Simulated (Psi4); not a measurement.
# SiO2 (silicon dioxide molecule), step by step

We compute a geometry optimisation (singlet SiO2, SVWN-RPA/def2-TZVP), then a single-point energy (doublet [SiO2]+, USVWN-RPA/def2-TZVP), then a structure relaxation (doublet [SiO2]+, USVWN-RPA/def2-TZVP) of O2Si. 

Program for the calculation: Psi4 1.11.

## 1. The structure to begin with

SiO2 has 3 atoms, charge 0, and is taken as a singlet. As SMILES, `O=[Si]=O`. Geometry: relaxed at GFN2-xTB. The run starts from this shape.

Bond lengths: O1–Si2 1.491 Å, Si2–O3 1.491 Å. Angles: O1–Si2–O3 179.9°.

## 2. A geometry optimisation at SVWN-RPA/def2-TZVP (density fitting) (run 1)

Input file job.py:

```python
import psi4

psi4.set_memory('1600 MB')
psi4.set_num_threads(1)
psi4.set_output_file('run.log', False)

geom = psi4.geometry("""
O      1.30623539     2.30034471     0.97082790
Si    -0.00137950     0.00083148    -0.00030236
O     -1.30487479    -2.30119509    -0.97052554
units bohr
""")

E = psi4.optimize('svwn/def2-TZVP')
print(f'total energy {E:.8f} hartree = {E * 27.211386:.5f} eV')
print(geom.to_string(dtype='xyz', units='Angstrom'))
```

Command:

```
$ python job.py
```

run.log:

```text
-----------------------------------------

    			 OPTKING 3.0: for geometry optimizations

    			        with contributions from

    			-----------------------------------------

		 -- Optimization Parameters --
	GEOM_MAXITER                   =              50
	ALG_GEOM_MAXITER               =              50
	PRINT                          =               1
	OPT_TYPE                       =             MIN
	STEP_TYPE                      =             RFO
	PROGRAM                        =            PSI4
	STEEPEST_DESCENT_TYPE          =         OVERLAP
	CONJUGATE_GRADIENT_TYPE        =        FLETCHER
	OPT_COORDINATES                =        INTERNAL
	RFO_FOLLOW_ROOT                =           False
	RFO_ROOT                       =               0
	ACCEPT_SYMMETRY_BREAKING       =           False
	DYNAMIC_LVL                    =               0
	DYNAMIC_LVL_MAX                =               0
	IRC_STEP_SIZE                  =             0.2
	IRC_DIRECTION                  =         FORWARD
	IRC_POINTS                     =              20
	IRC_MODE                       =          NORMAL
	IRC_CONVERGENCE                =            -0.7
	INTRAFRAG_STEP_LIMIT           =             0.5
	INTRAFRAG_STEP_LIMIT_MIN       =           0.001
	INTRAFRAG_STEP_LIMIT_MAX       =             1.0
	INTERFRAG_STEP_LIMIT           =             0.5
	INTERFRAG_STEP_LIMIT_MIN       =           0.001
	INTERFRAG_STEP_LIMIT_MAX       =             1.0
	ENSURE_BT_CONVERGENCE          =           False
	SIMPLE_STEP_SCALING            =           False
	CONSECUTIVE_BACKSTEPS          =               0
	RFO_NORMALIZATION_MAX          =             100
	RSRFO_ALPHA_MAX                =     100000000.0
	PRINT_TRAJECTORY_XYZ_FILE      =           False
	WRITE_TRAJECTORY               =           False
	FROZEN_DISTANCE                =
	FROZEN_BEND                    =
gradient() will perform analytic gradient computation.

   => Loading Basis Set <=

    Name: DEF2-TZVP
    Role: ORBITAL
    Keyword: BASIS

         ---------------------------------------------------------
                                   SCF
                              RKS Reference
                        1 Threads,   1525 MiB Core
         ---------------------------------------------------------

  ==> Geometry <==

    Molecular point group: cs
    Full point group: Cs

    Geometry (in Bohr), charge = 0, multiplicity = 1:

       Center              X                  Y                   Z               Mass
    ------------   -----------------  -----------------  -----------------  -----------------
         O            1.555939613453     2.349362665074     0.000000000000    15.994914619570
         SI          -0.001116476312     0.000684715522     0.000000000000    27.976926534650
         O           -1.553986769284    -2.350560310470     0.000000000000    15.994914619570

  Running in cs symmetry.

  Rotational constants: A = 669971.68517  B =      0.23700  C =      0.23700 [cm^-1]
  Rotational constants: A = 20085245828.74863  B =   7105.09609  C =   7105.09357 [MHz]
  Nuclear repulsion =   90.849657300185001

  Charge       = 0
  Multiplicity = 1
  Electrons    = 30
  Nalpha       = 15
  Nbeta        = 15

  ==> Algorithm <==

  SCF Algorithm Type is DF.
  DIIS enabled.
  MOM disabled.
  Fractional occupation disabled.
  Guess Type is SAD.
  Energy threshold   = 1.00e-08
  Density threshold  = 1.00e-08
  Integral threshold = 1.00e-12

  ==> Primary Basis <==

  Basis Set: DEF2-TZVP
    Blend: DEF2-TZVP
    Number of shells: 35
    Number of basis functions: 99
    Number of Cartesian functions: 114
    Spherical Harmonics?: true
    Max angular momentum: 3

  ==> DFT Potential <==

   => LibXC <=

    Version 7.1.2

   => Composite Functional: SVWN <=

    Slater exchange
    Vosko, Wilk & Nusair (VWN5_RPA)

    Deriv               =              1
    GGA                 =          FALSE
    Meta                =          FALSE

    Exchange Hybrid     =          FALSE
    MP2 Hybrid          =          FALSE

   => Exchange Functionals <=

    1.0000         XC_LDA_X

   => Correlation Functionals <=

    1.0000   XC_LDA_C_VWN_RPA

   => LibXC Density Thresholds  <==

    XC_LDA_C_VWN_RPA:  1.00E-15
    XC_LDA_X:  1.00E-15

   => Molecular Quadrature <=

    Radial Scheme          =       TREUTLER
    Pruning Scheme         =           NONE
    Nuclear Scheme         =       TREUTLER

    Blocking Scheme        =         OCTREE
    BS radius alpha        =              1
    Pruning alpha          =              1
    Radial Points          =             75
    Spherical Points       =            302
    Total Points           =          65302
    Total Blocks           =            558
    Max Points             =            254
    Max Functions          =             96
    Weights Tolerance      =       1.00E-15

   => Loading Basis Set <=

    Name: (DEF2-TZVP AUX)
    Role: JKFIT
    Keyword: DF_BASIS_SCF
    atoms 1, 3 entry :17:59:11,47 INFO     [psi4.driver.driver:647] Return gradient(): -438.4286052823041
INFO     [psi4.driver.driver:648] [[-0.01367825 -0.02073753  0.00000000]
 [-0.00012286 -0.00005246  0.00000000]
 [ 0.01380054  0.02079038  0.00000000]]
INFO     [psi4.optking.molsys:949] Projected (PHP) Hessian matrix
	   0.796723   0.000000   0.000000   0.000000
	   0.000000   0.797035   0.000000   0.000000
	   0.000000   0.000000   0.250000   0.000000
	   0.000000   0.000000   0.000000   0.250000

[... 8 lines left out ...]
INFO     [psi4.optking.displace:415] 	Successfully converged to displaced geometry.
[... 38 lines left out ...]
	                                 ==> Convergence Check <==
[... 6 lines left out ...]
	   Step    Total Energy     Delta E     Max Force     RMS Force      Max Disp      RMS Disp   ~
[... 6 lines left out ...]
INFO     [psi4.optking.stepAlgorithms:296] 	Convergence check returned False
[... 41 lines left out ...]
	                                 ==> Convergence Check <==
[... 6 lines left out ...]
	   Step    Total Energy     Delta E     Max Force     RMS Force      Max Disp      RMS Disp
[... 17 lines left out ...]
	Current energy:      -438.4295683520
[... 29 lines left out ...]
	Measures of convergence in internal coordinates in au.
[... 6 lines left out ...]
	  Convergence Criteria     1.00e-06 *    3.00e-04 *             o    1.20e-03 *             o
[... 21 lines left out ...]
	Measures of convergence in internal coordinates in au. (Any backward steps not shown.)
[... 64 lines left out ...]
                           Total Energy        Delta E     RMS |[F,P]|
[... 2 lines left out ...]
   @DF-RKS iter   1:  -438.42948166411696   -1.83261e-02   1.42172e-04 DIIS/ADIIS
[... 1 line left out ...]
   @DF-RKS iter   3:  -438.42948362394844   -2.00050e-05   1.47817e-04 DIIS/ADIIS
[... 1 line left out ...]
   @DF-RKS iter   5:  -438.42952673012468   -1.52999e-08   7.02598e-06 DIIS
[... 1 line left out ...]
   @DF-RKS iter   7:  -438.42952683850416   -3.02968e-08   6.04922e-08 DIIS
[... 1 line left out ...]
   @DF-RKS iter   9:  -438.42952683851001   -9.09495e-13   1.06707e-09 DIIS
[... 26 lines left out ...]
    Final Occupation by Irrep:
[... 9 lines left out ...]
    Nuclear Repulsion Energy =             89.8552727846512482
[... 1 line left out ...]
    Two-Electron Energy =                 294.9738079886970468
[... 1 line left out ...]
    Empirical Dispersion Energy =           0.0000000000000000
[... 1 line left out ...]
    Total Energy =                       -438.4295268385100144
[... 15 lines left out ...]
 Dipole Y            :          0.0008479            0.0000032            0.0008511
[... 103 lines left out ...]
    Weights Tolerance      =       1.00E-15
[... 43 lines left out ...]
	Measures of convergence in internal coordinates in au.
[... 6 lines left out ...]
	  Convergence Criteria     1.00e-06 *    3.00e-04 *             o    1.20e-03 *             o
[... 191 lines left out ...]
                           Total Energy        Delta E     RMS |[F,P]|
[... 2 lines left out ...]
   @DF-RKS iter   1:  -438.42956531987267   -4.61165e-03   3.61437e-05 DIIS
[... 1 line left out ...]
   @DF-RKS iter   3:  -438.42956554463541   -1.42168e-06   3.76553e-05 DIIS
[... 1 line left out ...]
   @DF-RKS iter   5:  -438.42956834297848    1.10828e-09   2.02436e-06 DIIS
[... 1 line left out ...]
   @DF-RKS iter   7:  -438.42956835201119   -1.72014e-09   1.39921e-08 DIIS
[... 1 line left out ...]
  Energy and wave function converged.
[... 31 lines left out ...]
  @DF-RKS Final Energy:  -438.42956835201119
[... 3 lines left out ...]
    Nuclear Repulsion Energy =             89.6068019272950096
    One-Electron Energy =                -786.3196887722191377
    Two-Electron Energy =                 294.7131629184652297
    DFT Exchange-Correlation Energy =     -36.4298444255522682
    Empirical Dispersion Energy =           0.0000000000000000
    VV10 Nonlocal Energy =                  0.0000000000000000
    Total Energy =                       -438.4295683520111879

Computation Completed

Properties will be evaluated at   0.000000,   0.000000,   0.000000 [a0]

Properties computed using the SCF density matrix

 Multipole Moments:

 ------------------------------------------------------------------------------------
     Multipole            Electronic (a.u.)      Nuclear  (a.u.)        Total (a.u.)
 ------------------------------------------------------------------------------------

 L = 1.  Multiply by 2.5417464519 to convert [e a0] to [Debye]
 Dipole X            :         -0.0007098           -0.0000027           -0.0007125
 Dipole Y            :          0.0004661            0.0000017            0.0004679
 Dipole Z            :          0.0000000            0.0000000            0.0000000
 Magnitude           :                                                    0.0008524

 ------------------------------------------------------------------------------------

	total time  =          1 seconds =       0.02 minutes

         ------------------------------------------------------------
                                   SCF GRAD
         ------------------------------------------------------------

  ==> Geometry <==

    Molecular point group: cs
    Full point group: Cs

    Geometry (in Bohr), charge = 0, multiplicity = 1:

       Center              X                  Y                   Z               Mass
    ------------   -----------------  -----------------  -----------------  -----------------
         O            1.576859192128     2.382340852014     0.000000000000    15.994914619570
         SI          -0.000375106466     0.000246459245     0.000000000000    27.976926534650
         O           -1.576203088217    -2.382771937290     0.000000000000    15.994914619570

  Nuclear repulsion =   89.606801927295010

  ==> Basis Set <==

  Basis Set: DEF2-TZVP
    Blend: DEF2-TZVP
    Number of shells: 35
    Number of basis functions: 99
    Number of Cartesian functions: 114
    Spherical Harmonics?: true
    Max angular momentum: 3

  ==> DFJKGrad: Density-Fitted SCF Gradients <==

    Gradient:                    1
    J tasked:                  Yes
    K tasked:                   No
    wK tasked:                  No
    Integrals threads:           1
    Memory [MiB]:             1144
    Schwarz Cutoff:          1E-12
    Fitting Condition:       1E-10

   => Auxiliary Basis Set <=

  Basis Set: (DEF2-TZVP AUX)
    Blend: DEF2-UNIVERSAL-JKFIT
    Number of shells: 88
    Number of basis functions: 282
    Number of Cartesian functions: 341
    Spherical Harmonics?: true
    Max angular momentum: 4

  ==> DFT Potential <==

   => LibXC <=

    Version 7.1.2

   => Composite Functional: SVWN <=

    Slater exchange
    Vosko, Wilk & Nusair (VWN5_RPA)

    Deriv               =              1
    GGA                 =          FALSE
    Meta                =          FALSE

    Exchange Hybrid     =          FALSE
    MP2 Hybrid          =          FALSE

   => Exchange Functionals <=

    1.0000         XC_LDA_X

   => Correlation Functionals <=

    1.0000   XC_LDA_C_VWN_RPA

   => LibXC Density Thresholds  <==

    XC_LDA_C_VWN_RPA:  1.00E-15
    XC_LDA_X:  1.00E-15

   => Molecular Quadrature <=

    Radial Scheme          =       TREUTLER
    Pruning Scheme         =           NONE
    Nuclear Scheme         =       TREUTLER

    Blocking Scheme        =         OCTREE
    BS radius alpha        =              1
    Pruning alpha          =              1
    Radial Points          =             75
    Spherical Points       =            302
    Total Points           =          65322
    Total Blocks           =            559
    Max Points             =            256
    Max Functions          =             96
    Weights Tolerance      =       1.00E-15

  -Total Gradient:
     Atom            X                  Y                   Z
    ------   -----------------  -----------------  -----------------
       1       -0.000145809589    -0.000254069599     0.000000000000
       2       -0.000033010920     0.000017989628     0.000000000000
       3        0.000178612038     0.000236219069     0.000000000000

	total time  =          0 seconds =       0.00 minutes

    			-----------------------------------------

    			 OPTKING 3.0: for geometry optimizations

    			        with contributions from

    			-----------------------------------------

	                            ===> Fragment 1 <==

	 Z (Atomic Numbers)          Masses                          Geom
	       8.000000            15.994915          1.57685919  2.38234085  0.00000000
	      14.000000            27.976927         -0.00037511  0.00024646  0.00000000
	       8.000000            15.994915         -1.57620309 -2.38277194  0.00000000

	 - Coordinate -           - BOHR/RAD -       - ANG/DEG -
	 R(1,2)           =         2.856929           1.511822
	 R(2,3)           =         2.856923           1.511819
	 L(1,2,3)         =         3.141004         179.966253
	 l(1,2,3)         =         3.141593         180.000000

	        --- Internal Coordinate Step in ANG or DEG, aJ/ANG or AJ/DEG ---
	-------------------------------------------------------------------------------
	           Coordinate      Previous         Force          Change          New
	           ----------      --------        ------          ------        ------
	               R(1,2)       1.51182        0.00241        0.00025       1.51207
	               R(2,3)       1.51182        0.00243        0.00025       1.51207
	             L(1,2,3)     179.96625        0.00000        0.01278     179.97904
	             l(1,2,3)     180.00000        0.00000        0.00000     180.00000
	-------------------------------------------------------------------------------

	                                 ==> Convergence Check <==

	Measures of convergence in internal coordinates in au.

	Criteria marked as inactive (o), active & met (*), and active & unmet ( ).

	----------------------------------------------------------------------------------------------
	   Step    Total Energy     Delta E     Max Force     RMS Force      Max Disp      RMS Disp
	----------------------------------------------------------------------------------------------
	  Convergence Criteria     1.00e-06 *    3.00e-04 *             o    1.20e-03 *             o
	----------------------------------------------------------------------------------------------
	     3    -438.42956835   -4.15e-05      2.96e-04 *    2.10e-04 o    4.70e-04 *    3.49e-04 o  ~
	----------------------------------------------------------------------------------------------

Next Geometry in Ang
	Fragment 1 (Ang)

	    O   0.8345274589   1.2609176117   0.0000000000
	   Si  -0.0001043286   0.0000690328   0.0000000000
	    O  -0.8342744329  -1.2610843443   0.0000000000

    Final optimized geometry and variables:
    Molecular point group: cs
    Full point group: Cs

    Geometry (in Bohr), charge = 0, multiplicity = 1:

    O            1.576859192128     2.382340852014     0.000000000000
    SI          -0.000375106466     0.000246459245     0.000000000000
    O           -1.576203088217    -2.382771937290     0.000000000000
```

Standard output:

```text
Optimizer: Optimization complete!
total energy -438.42956835 hartree = -11930.27622 eV
3
0 1 O2Si
O                     0.834437948910     1.260680486934     0.000000000000
Si                   -0.000198497793     0.000130420616     0.000000000000
O                    -0.834090753672    -1.260908607438     0.000000000000
```

It took 6.3 s on 1 thread of Intel Xeon 6975P-C (Granite Rapids), shared host; peak memory 0.3 GiB.

The path in brief:

```csv
step,energy from the first frame kept (eV),largest force (eV/Å)
0,0.0000,1.2832
1,-0.0251,0.2594
2,-0.0262,0.0152
```

After the run. Bond lengths: O1–Si2 1.512 Å, Si2–O3 1.512 Å. Angles: O1–Si2–O3 180.0°.

(Part 1 of 3 ends here.)
